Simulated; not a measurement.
Zinc-blende ZnTe, treated with LDA (PAW).

Numerical settings: plane-wave cutoff 520 eV, 10×10×10 k mesh, scalar-relativistic PAW data made under PBE.

Computed at the level's own relaxed cell.

Hill averages of the elastic tensor: K = 55.5 GPa, G = 26.2 GPa. Volume 26.927 Å³/atom, mean atomic mass 96.505 u.

Task: Work out the density, the sound velocities of a polycrystal and the elastic Debye temperature at this level.

Result: ρ = 1.66054 × 96.505/26.927 = 5.951 g/cm³. v_l = √[(K + 4G/3)/ρ] = 3.898 km/s and v_t = √(G/ρ) = 2.098 km/s. The mean follows from 3/v_m³ = 1/v_l³ + 2/v_t³: v_m = 2.342 km/s. Θ_D = (ħ/k_B) v_m (6π²/V)^(1/3) = 76.38 K Å s/km × 2.342 × 1.3004 Å⁻¹ = 233 K, counting all atoms of the cell.

The program is a first-principles code.
